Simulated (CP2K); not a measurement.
# B2PH7 (SMILES B[PH2+][BH3-]) at AM1, part 2 of 2

CP2K 2026.2.

**3. The triplet at the same level**

molecule.xyz reads:

```xyz
10

B     -1.337570     0.322430    -1.001140
P      0.153200     0.715070    -0.005340
B      0.882520    -0.916050     0.770480
H     -2.380750     0.267450    -0.477810
H     -1.215440     0.004950    -2.117760
H     -0.139400     1.691490     0.929760
H      1.062190     1.429400    -0.765390
H      1.832650    -0.554150     1.387120
H      0.000570    -1.351600     1.443890
H      1.142040    -1.608990    -0.163820
```

job.inp reads:

```
&global
    project_name job
    run_type ENERGY_FORCE
    print_level MEDIUM
&end global

&force_eval
    method Quickstep
    &dft
        charge 0
        multiplicity 3
        lsd T
        &qs
            method AM1
            eps_default 1.0E-10
            &se
                &coulomb
                    cutoff [angstrom] 50
                    rc_range [angstrom] 0
                &end coulomb
                &exchange
                    cutoff [angstrom] 50
                    rc_range [angstrom] 0
                &end exchange
            &end se
        &end qs
        &poisson
            periodic NONE
            poisson_solver ANALYTIC
        &end poisson
        &scf
            scf_guess ATOMIC
            eps_scf 1.0E-06
            max_scf 150
            &diagonalization
                algorithm STANDARD
            &end diagonalization
            &mixing
                method DIRECT_P_MIXING
                alpha 0.4
            &end mixing
        &end scf
        &print
            &moments
                periodic F
                reference COM
                max_moment 1
            &end moments
            &mo ON
                energies T
                occupation_numbers T
                ndigits 6
                &each
                    qs_scf 0
                &end each
                add_last NUMERIC
            &end mo
            &hirshfeld OFF
            &end hirshfeld
        &end print
    &end dft
    &subsys
        &cell
            abc [angstrom] 20.2 19.3 19.6
            periodic NONE
        &end cell
        &topology
            coord_file_name molecule.xyz
            coord_file_format XYZ
            &center_coordinates
            &end center_coordinates
        &end topology
    &end subsys
    &print
        &forces ON
        &end forces
    &end print
&end force_eval
```

On the command line:

```
$ OMP_NUM_THREADS=1 cp2k.psmp -i job.inp -o job.out
```

Output:

```text
CP2K| version string:                                       CP2K version 2026.2
 CP2K| Input file name                                                   job.inp

 GLOBAL| Basis set file name                                           BASIS_SET
 GLOBAL| Potential file name                                           POTENTIAL
 GLOBAL| Coordinate file name                                       molecule.xyz
 GLOBAL| Method name                                                        CP2K
 GLOBAL| Project name                                                        job
 GLOBAL| Run type                                                   ENERGY_FORCE
 GLOBAL| FFT library                                                       FFTW3
 GLOBAL| Diagonalization library                                       ScaLAPACK
 GLOBAL| Global print level                                               MEDIUM
 GLOBAL| Total number of message passing processes                             1
 GLOBAL| Number of threads for this process                                    1
 GLOBAL| CPU model name            Intel(R) Xeon(R) Platinum 8375C CPU @ 2.90GHz

 CELL| Volume [angstrom^3]:                                          7641.256000
 CELL| Vector a [angstrom]:      20.200     0.000     0.000   |a| =    20.200000
 CELL| Vector b [angstrom]:       0.000    19.300     0.000   |b| =    19.300000
 CELL| Vector c [angstrom]:       0.000     0.000    19.600   |c| =    19.600000
 CELL| Angle (b,c), alpha [degree]:                                    90.000000
 CELL| Angle (a,c), beta  [degree]:                                    90.000000
 CELL| Angle (a,b), gamma [degree]:                                    90.000000
 CELL| Numerically orthorhombic:                                             YES
 CELL| Periodicity                                                          NONE

 GENERATE|  Preliminary Number of Bonds generated:                             0
 GENERATE|  Achieved consistency in connectivity generation.

                                   2008 - 2015

 SEMIEMPIRICAL|                             Coulomb Integral cutoff/taper values
 SEMIEMPIRICAL| Cutoff [a.u.]                                             94.486
 SEMIEMPIRICAL| Taper  [a.u.]                                             94.486
 SEMIEMPIRICAL| Range  [a.u.]                                              0.000

 SEMIEMPIRICAL|                            Exchange Integral cutoff/taper values
 SEMIEMPIRICAL| Cutoff [a.u.]                                             94.486
 SEMIEMPIRICAL| Taper  [a.u.]                                             94.486
 SEMIEMPIRICAL| Range  [a.u.]                                              0.000

 ATOMIC KIND INFORMATION

  1. Atomic kind: B                                     Number of atoms:       2

     Orbital Basis Set                                              Boron_STO-6G

       Number of orbital shell sets:                                           2
       Number of orbital shells:                                               2
       Number of primitive Cartesian functions:                               12
       Number of Cartesian basis functions:                                    4
       Number of spherical basis functions:                                    4
       Norm type:                                                              2

     AE Potential information for                                          Boron
       Gaussian exponent of the core charge distribution:               2.974420
       Electronic configuration (s p d ...):                       2   1   0   0

  2. Atomic kind: P                                     Number of atoms:       1

     Orbital Basis Set                                         Phosphorus_STO-6G

       Number of orbital shell sets:                                           2
       Number of orbital shells:                                               2
       Number of primitive Cartesian functions:                               12
       Number of Cartesian basis functions:                                    4
       Number of spherical basis functions:                                    4
       Norm type:                                                              2

     AE Potential information for                                     Phosphorus
       Gaussian exponent of the core charge distribution:               1.779993
       Electronic configuration (s p d ...):                       2   3   0   0

  3. Atomic kind: H                                     Number of atoms:       7

     Orbital Basis Set                                           Hydrogen_STO-6G

       Number of orbital shell sets:                                           1
       Number of orbital shells:                                               1
       Number of primitive Cartesian functions:                                6
       Number of Cartesian basis functions:                                    1
       Number of spherical basis functions:                                    1
       Norm type:                                                              2

     AE Potential information for                                       Hydrogen
       Gaussian exponent of the core charge distribution:              12.500000
       Electronic configuration (s p d ...):                       1   0   0   0

 MOLECULE KIND INFORMATION

 All atoms are their own molecule, skipping detailed information

 TOTAL NUMBERS AND MAXIMUM NUMBERS

  Total number of            - Atomic kinds:                                   3
                             - Atoms:                                         10
                             - Shell sets:                                    13
                             - Shells:                                        13
                             - Primitive Cartesian functions:                 78
                             - Cartesian basis functions:                     19
                             - Spherical basis functions:                     19

  Maximum angular momentum of the orbital basis functions:                     1

 MODULE QUICKSTEP: ATOMIC COORDINATES IN ANGSTROM

   Atom Kind Element         X             Y             Z       Z(eff)     Mass
      1    1 B     5      9.036480      9.931180      9.135795   3.0000  10.8110
      2    2 P    15     10.527250     10.323820     10.131595   5.0000  30.9738
      3    1 B     5     11.256570      8.692700     10.907415   3.0000  10.8110
[... 6 lines of this table left out ...]
     10    3 H     1     11.516090      7.999760      9.973115   1.0000   1.0079

 SCF PARAMETERS         Density guess:                                    ATOMIC
                        --------------------------------------------------------
                        max_scf:                                             150
                        max_scf_history:                                       0
                        max_diis:                                              4
                        --------------------------------------------------------
                        eps_scf:                                        1.00E-06
                        eps_scf_history:                                0.00E+00
                        eps_diis:                                       1.00E-01
                        eps_eigval:                                     1.00E-05
                        --------------------------------------------------------
                        level_shift [a.u.]:                             0.000000
                        --------------------------------------------------------
                        Mixing method:                           DIRECT_P_MIXING
                        --------------------------------------------------------
                        No outer SCF

 PW_GRID| Information for grid number                                          1
 PW_GRID| Cutoff [a.u.]                                                      1.0
 PW_GRID| spherical cutoff:                                                   NO
 PW_GRID|   Bounds   1             -9       8                Points:          18
 PW_GRID|   Bounds   2             -9       8                Points:          18
 PW_GRID|   Bounds   3             -9       8                Points:          18
 PW_GRID| Volume element (a.u.^3)   8.842         Volume (a.u.^3)     51565.7521
 PW_GRID| Grid span                                                    FULLSPACE

 POISSON| Solver                                                        ANALYTIC
 POISSON| Periodicity                                                       NONE

 Extrapolation method: initial_guess

 Spin 1

 Number of electrons:                                                         10
 Number of occupied orbitals:                                                 10
 Number of molecular orbitals:                                                10

 Spin 2

 Number of electrons:                                                          8
 Number of occupied orbitals:                                                  8
 Number of molecular orbitals:                                                 8

 Number of orbital functions:                                                 19
 Number of independent orbital functions:                                     19

 SCF WAVEFUNCTION OPTIMIZATION

  Step     Update method      Time    Convergence         Total energy    Change
  ------------------------------------------------------------------------------
     1 P_Mix/Diag. 0.40E+00    0.0     0.37957665        -8.6307345317 -8.63E+00
     2 P_Mix/Diag. 0.40E+00    0.0     0.23638603       -10.0699983619 -1.44E+00
     3 P_Mix/Diag. 0.40E+00    0.0     0.14607839       -11.1534029251 -1.08E+00
     4 P_Mix/Diag. 0.40E+00    0.0     0.09034712       -11.8854418607 -7.32E-01
     5 DIIS/Diag.  0.46E-02    0.0     0.07452338       -12.3555449266 -4.70E-01
     6 DIIS/Diag.  0.29E-02    0.0     0.01034594       -13.1125080071 -7.57E-01
     7 DIIS/Diag.  0.31E-02    0.0     0.02371080       -13.1123442864  1.64E-04
     8 DIIS/Diag.  0.42E-02    0.0     0.04830795       -13.1107929798  1.55E-03
     9 DIIS/Diag.  0.13E-01    0.0     0.07641656       -13.1028893580  7.90E-03
    10 DIIS/Diag.  0.10E-02    0.0     0.00947825       -13.1134073490 -1.05E-02
    11 DIIS/Diag.  0.98E-03    0.0     0.01326789       -13.1136230726 -2.16E-04
    12 DIIS/Diag.  0.97E-03    0.0     0.02162401       -13.1139235402 -3.00E-04
    13 DIIS/Diag.  0.95E-03    0.0     0.03786165       -13.1143192669 -3.96E-04
    14 DIIS/Diag.  0.87E-03    0.0     0.04041185       -13.1149122553 -5.93E-04
    15 DIIS/Diag.  0.74E-03    0.0     0.00740779       -13.1153421448 -4.30E-04
    16 DIIS/Diag.  0.34E-03    0.0     0.03427649       -13.1153838739 -4.17E-05
    17 DIIS/Diag.  0.43E-03    0.0     0.01094600       -13.1154700023 -8.61E-05
    18 DIIS/Diag.  0.11E-03    0.0     0.00861487       -13.1154793140 -9.31E-06
    19 DIIS/Diag.  0.52E-04    0.0     0.00225836       -13.1154843284 -5.01E-06
    20 DIIS/Diag.  0.28E-04    0.0     0.00045098       -13.1154849203 -5.92E-07
    21 DIIS/Diag.  0.13E-04    0.0     0.00010125       -13.1154850144 -9.41E-08
    22 DIIS/Diag.  0.85E-05    0.0     0.00010945       -13.1154850340 -1.96E-08
    23 DIIS/Diag.  0.46E-05    0.0     0.00004808       -13.1154850468 -1.28E-08
    24 DIIS/Diag.  0.35E-05    0.0     0.00009527       -13.1154850497 -2.86E-09
    25 DIIS/Diag.  0.13E-05    0.0     0.00002902       -13.1154850527 -3.04E-09
    26 DIIS/Diag.  0.13E-05    0.0     0.00001394       -13.1154850533 -5.39E-10
    27 DIIS/Diag.  0.10E-05    0.0     0.00000486       -13.1154850536 -3.08E-10
    28 DIIS/Diag.  0.81E-06    0.0     0.00000614       -13.1154850537 -1.08E-10
    29 DIIS/Diag.  0.54E-06    0.0     0.00001048       -13.1154850538 -1.48E-10
    30 DIIS/Diag.  0.34E-06    0.0     0.00000380       -13.1154850540 -1.33E-10
    31 DIIS/Diag.  0.25E-06    0.0     0.00000239       -13.1154850540 -3.33E-11
    32 DIIS/Diag.  0.24E-06    0.0     0.00000257       -13.1154850540 -1.27E-11
    33 DIIS/Diag.  0.23E-06    0.0     0.00000283       -13.1154850540 -1.15E-11
    34 DIIS/Diag.  0.23E-06    0.0     0.00000135       -13.1154850540  1.41E-11
    35 DIIS/Diag.  0.22E-06    0.0     0.00000078       -13.1154850540 -7.77E-12

  *** SCF run converged in    35 steps ***

  Core-core repulsion energy [eV]:                            788.90357130556322
  Core Hamiltonian energy [eV]:                              -484.56805651629088
  Two-electron integral energy [eV]:                        -1322.45202611823470
  Electronic energy [eV]:                                   -1145.79406957540823

  Total energy [eV]:                                         -356.89049826984507

  Atomic reference energy [eV]:                               362.50789121635495
  Heat of formation [kcal/mol]:                               129.54016899700645

 MO| ALPHA EIGENVALUES AND OCCUPATION NUMBERS
 MO|
 MO|  Index      Eigenvalue [a.u.]        Eigenvalue [eV]             Occupation
 MO|      1              -0.895457             -24.366616               1.000000
 MO|      2              -0.812092             -22.098141               1.000000
 MO|      3              -0.692363             -18.840166               1.000000
[... 6 lines of this table left out ...]
 MO|     10              -0.256499              -6.979699               1.000000
 MO| Sum:                                                              10.000000
 MO| E(Fermi):           -0.256499 a.u.         -6.979699 eV

 MO| BETA EIGENVALUES AND OCCUPATION NUMBERS
 MO|
 MO|  Index      Eigenvalue [a.u.]        Eigenvalue [eV]             Occupation
 MO|      1              -0.869860             -23.670086               1.000000
 MO|      2              -0.783930             -21.331825               1.000000
 MO|      3              -0.662250             -18.020742               1.000000
[... 4 lines of this table left out ...]
 MO|      8              -0.405460             -11.033118               1.000000
 MO| Sum:                                                               8.000000
 MO| E(Fermi):           -0.405460 a.u.        -11.033118 eV

 POPULATION ANALYSIS

 # Atom  Element  Kind  Atomic population (alpha,beta)   Net charge  Spin moment
      1     B        1           1.627698     1.211480     0.160823     0.416218
      3     B        1           1.655098     1.431791    -0.086889     0.223306
      2     P        2           2.616593     1.946086     0.437322     0.670507
[... 6 lines of this table left out ...]
     10     H        3           0.535815     0.547849    -0.083664    -0.012034
 # Total charge and spin        10.000000     8.000000     0.000000

 SE_DIPOLE| Dipole type                                             non-periodic
 SE_DIPOLE| Moment [a.u.]           0.03568583      -0.79202118       0.14950076
 SE_DIPOLE| Moment [Debye]          0.09070432      -2.01311685       0.37999300
 SE_DIPOLE| Derivative [a.u.]       0.00000000       0.00000000       0.00000000

 ENERGY| Total FORCE_EVAL ( QS ) energy [hartree]            -13.115485054022837

 FORCES| Atomic forces [hartree/bohr]
 FORCES|   Atom     x               y               z               |f|
 FORCES|      1  1.09251168E-02 -2.56528331E-02  1.25026639E-02   3.05572026E-02
 FORCES|      2  1.46028000E-02  2.19809040E-02  7.07663176E-03   2.73217976E-02
 FORCES|      3 -2.84916226E-02 -2.31651293E-02 -1.63243012E-02   4.01855519E-02
[... 7 lines of this table left out ...]
 FORCES| Sum     2.63677968E-16  2.56739074E-16 -3.60822483E-16
 FORCES| Total atomic force                                       5.15396825E-16

 MEMORY| Estimated peak process memory [MiB]                                 187

 -------------------------------------------------------------------------------
 ----                             MULTIGRID INFO                            ----
 -------------------------------------------------------------------------------
 total grid count     :           930              cutoff [a.u.]            1.00

 -------------------------------------------------------------------------------
 -                                                                             -
 -                                T I M I N G                                  -
 -                                                                             -
 -------------------------------------------------------------------------------
 SUBROUTINE                       CALLS  ASD         SELF TIME        TOTAL TIME
                                MAXIMUM       AVERAGE  MAXIMUM  AVERAGE  MAXIMUM
 CP2K                                 1  1.0    0.008    0.008    0.233    0.233
 qs_forces                            1  2.0    0.000    0.000    0.211    0.211
 qs_energies                          1  3.0    0.000    0.000    0.207    0.207
 scf_env_do_scf                       1  4.0    0.000    0.000    0.204    0.204
 scf_env_do_scf_inner_loop           35  5.0    0.004    0.004    0.204    0.204
 qs_scf_new_mos                      35  6.0    0.001    0.001    0.153    0.153
 calculate_dm_sparse                 70  7.0    0.000    0.000    0.079    0.079
 cp_dbcsr_plus_fm_fm_t               70  8.0    0.001    0.001    0.078    0.078
 dbcsr_multiply_generic              70  9.0    0.005    0.005    0.061    0.061
 qs_ks_update_qs_env                 35  6.0    0.000    0.000    0.039    0.039
 rebuild_ks_matrix                   36  6.9    0.000    0.000    0.039    0.039
 build_se_fock_matrix                36  7.9    0.001    0.001    0.039    0.039
 build_fock_matrix_coulomb           36  8.9    0.007    0.007    0.030    0.030
 copy_dbcsr_to_fm                    70  7.0    0.001    0.001    0.029    0.029
 eigensolver_simple                  70  7.0    0.004    0.004    0.027    0.027
 -------------------------------------------------------------------------------

 -------------------------------------------------------------------------------
```

It took 1.4 s on 1 thread of Intel Xeon Platinum 8375C at 2.90GHz (Ice Lake), shared host; peak memory 0.19 GiB.

**4. Results**

This closing draws on all 2 parts.

At AM1:

| quantity | value |
| --- | --- |
| singlet: total energy | -13.25743 Eh |
| singlet: dipole moment | 5.51 D |
| singlet: heat of formation at this unrelaxed shape | 40.5 kcal/mol |
| singlet: largest force on an atom | 1.534 eV/Å |
| triplet: total energy | -13.11549 Eh |
| triplet: dipole moment | 2.05 D |
| triplet: HOMO energy (highest over α and β) | -6.98 eV |
| triplet: heat of formation at this unrelaxed shape | 129.5 kcal/mol |
| triplet: largest force on an atom | 2.066 eV/Å |
| vertical energy of the triplet above the singlet | 3.862 eV |

At this shape the triplet lies 3.86 eV (89 kcal/mol) above the singlet. The largest force (singlet) is 1.53 eV/Å: the shape isn't a stationary point for this species at this level.
